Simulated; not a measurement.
Gas-phase electronic energies from the program, PBE0-D4/def2-TZVP geometries. CBS: MP2 limit from def2 TZ/QZ plus the TZ coupled-cluster correction, frozen cores. This one scheme is used for every species. Functionals use def2-TZVPP. One conformer a species, not always the lowest.

Consider the substitution at a C–C bond: `C=C=CCO` + `PS` → `OCSP` + `C=C=C`.

`C=C=CCO`:

```xyz
11

C     0.271   -0.497    2.211
C    -0.227   -0.246    1.036
C    -0.710   -0.008   -0.149
C     0.105   -0.077   -1.407
O     0.113    1.153   -2.102
H     0.714    0.288    2.814
H     0.253   -1.500    2.627
H    -1.754    0.278   -0.255
H     1.120   -0.418   -1.171
H    -0.338   -0.798   -2.099
H     0.454    1.825   -1.505
```

`PS`:

Z-matrix (Å, degrees):
```
P
S 1 2.116
H 1 1.419 2 97.5
H 1 1.419 2 97.4 3 -94.1
H 2 1.342 1 94.4 3 -132.7
```

`OCSP`:

Cartesian coordinates in Å:
```
O -1.543 0.428 -0.355
C -0.543 0.842 0.513
S 1.114 1.038 -0.234
P 1.704 -0.922 -0.671
H -1.356 -0.474 -0.631
H -0.434 0.178 1.378
H -0.808 1.843 0.860
H 0.565 -1.376 -1.398
H 1.301 -1.558 0.538
```

`C=C=C`:

Cartesian coordinates in Å:
```
C 1.025 0.771 -0.206
C 0.000 0.000 0.000
C -1.025 -0.771 0.206
H 1.148 1.699 0.342
H 1.788 0.509 -0.932
H -1.940 -0.652 -0.364
H -0.995 -1.556 0.954
```

| level | ΔE (kJ/mol) |
| --- | --- |
| BHLYP | 16.6 |
| CCSD/def2-SVP | 25.1 |

Problem. What does CCSD(T)/CBS give? (Estimate.)

Solution. The calculation gave: +11.1 kJ/mol. The listed levels differ from it by 5.5, 14.0 kJ/mol.

Problem. What do rigid-rotor, harmonic-oscillator terms from PBE0-D4/def2-TZVP frequencies (298.15 K, 1 bar) make of the CCSD(T)/CBS value? (Estimate.)

Solution. The program gave: ΔZPE = +1.6 kJ/mol, ΔH = +12.8 kJ/mol, ΔS = -15 J/(mol·K), ΔG = +17.4 kJ/mol.

Largest T1 diagnostic among the species: 0.013.

From r2SCAN to r2SCAN0 (25 % exact exchange), in def2-TZVPP and without D4, ΔE moves by +3.3 kJ/mol. In def2-TZVPP, CCSD(T) changes the Hartree–Fock value by −8.3 kJ/mol (the triples alone add −3.0 kJ/mol) and MP2 changes it by −9.4 kJ/mol.

CCSD(T)/CBS has its own doubt, a few kJ/mol and more with outer-core shells, so smaller differences from it don't rank the levels.

Wall times of runs on species here (5 to 11 atoms): PBE0-D4/def2-TZVPP single point (4 runs), 0.7 to 7 s each; CCSD(T)/def2-SVP single point (4 runs), 0.35 to 5.5 s each; PBE0-D4/def2-TZVP relaxation (4 runs), 4.2 to 86 s each; CCSD(T)/def2-TZVPP single point (4 runs), 4.2 s to 1.9 min each; PBE0-D4/def2-TZVP vibrational analysis (4 runs), 20 s to 4.5 min each. They ran on 2 to 4 threads of Arm Neoverse V1 or Intel Xeon Platinum 8259CL (where recorded). Some hosts were shared, and the program was a development build.
